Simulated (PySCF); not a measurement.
Potential energy curve for C2H6, SMILES CC. The C1–C5 bond (C1 also carries H, H, H; C5 carries H, H, H) is pulled apart rigidly from the PBE0/def2-TZVP optimised geometry.

Calculation: CCSD(T) on UHF/cc-pVDZ, 2 core orbitals frozen run with PySCF.

**Question.** Relative to R = 1.52 Å, what are the energies at R = 1.20, 1.36, 3.70, 4.59 Å?

**Answer.** 299.5 kJ/mol at 1.20 Å, 59.6 kJ/mol at 1.36 Å, 461.2 kJ/mol at 3.70 Å, 463.7 kJ/mol at 4.59 Å.

The unrestricted determinant behind UCCSD(T) is spin-contaminated at 2.30 to 5.35 Å (<S²> up to 1.0, against 0.00 for a pure singlet).
